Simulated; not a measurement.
The input, for the program:

```yaml
crystal:
  periodic: [false, false, false]
  atoms:
    - {symbol: F, position_ang: [0.000000, 0.000000, -1.771600]}
    - {symbol: Si, position_ang: [0.000000, 0.000000, -0.179400]}
    - {symbol: Si, position_ang: [0.000000, 0.000000, 1.951000]}
basis:
  gaussian: {orbitals: STO-3G}
magnetization: {spin_polarized: false, initial_magnetization: 3}
correlation: {method: ccsd_t, electrons: all}
accuracy: high
scf: {lower_state_search: off}
output: {forces: true}
```

```sh
$ dft run in.yaml --threads 1 --pin off --events-out ev --progress --plain --max-ram 2393MiB
```

The program prints:

```
these checks for a lower state are left out or cut short: starts, cluster_reference, orbital_swaps, neighbouring_geometries, increment
401 factors; integrals over basis functions are off by at most 2.8e-8 eV
mean field evaluation 1: about -18201.7790 eV, gradient 1.5e1 eV
mean field evaluation 2: about -18201.8608 eV, gradient 1.5e1 eV
mean field evaluation 4: about -18203.2685 eV, gradient 1.8e0 eV
mean field evaluation 8: about -18203.3270 eV, gradient 4.7e-2 eV
mean field evaluation 16: about -18203.3258 eV, gradient 3.5e-4 eV
mean field evaluation 32: about -18204.8264 eV, gradient 8.2e-8 eV
mean field -18204.82636721 eV, -669.0150293205 hartree, gradient 3.0e-8 eV, S^2 3.750000; 0 other end points of the search recorded, 0 dependent functions left out
reference -18204.82636721 eV, -669.0150293205 hartree; 20, 17 occupied and 3, 6 virtual orbitals, 401 factors
second order -1.70404990 eV of doubles, -0.05271618 eV of singles
cycle   1  -2.03931936 eV  change   -2.8e-1 eV  update   9.6e-2
cycle   2  -2.26073067 eV  change   -2.2e-1 eV  update   3.9e-2
cycle   3  -2.34829273 eV  change   -8.8e-2 eV  update   2.4e-2
cycle   4  -2.35632605 eV  change   -8.0e-3 eV  update   9.1e-3
...
cycle  18  -2.36547858 eV  change    1.7e-7 eV  update   3.3e-7
cycle  19  -2.36547850 eV  change    7.7e-8 eV  update   1.7e-7
cycle  20  -2.36547859 eV  change   -8.8e-8 eV  update   6.4e-8
cycle  21  -2.36547862 eV  change   -3.0e-8 eV  update   3.5e-8
cycle  22  -2.36547851 eV  change    1.2e-7 eV  update   1.1e-7
cycle  23  -2.36547859 eV  change   -8.2e-8 eV  update   4.9e-8
cycle  24  -2.36547858 eV  change    8.3e-9 eV  update   2.3e-8
cycle  25  -2.36547859 eV  change   -1.3e-8 eV  update   1.2e-8
cycle  26  -2.36547860 eV  change   -4.9e-9 eV  update   6.7e-9
cycle  27  -2.36547860 eV  change   -1.4e-9 eV  update   3.3e-9
perturbative correction -0.16446682 eV, -0.0060440440 hartree
the calculation of the forces begins
Total energy: -18207.35631263 eV, -669.1080030996 hartree
Atom 0 at     0.000000     0.000000    -1.771600 Å, force     0.000000    -0.000000    -3.003571 eV/Å
Atom 1 at     0.000000     0.000000    -0.179400 Å, force     0.000000     0.000000    -0.314933 eV/Å
Atom 2 at     0.000000     0.000000     1.951000 Å, force    -0.000000    -0.000000     3.318505 eV/Å
Dipole moment:     0.000000    -0.000000    -0.035703 e Å
Checks for a lower state left out: starts, cluster_reference, orbital_swaps, neighbouring_geometries, increment
```

Forces (eV/Å):
```
F    0.000  0.000 -3.004
Si   0.000  0.000 -0.315
Si   0.000  0.000  3.319
```

Ran on 1 thread of Arm Neoverse V2, shared host: 3 s wall, 0.11 GiB peak host memory.
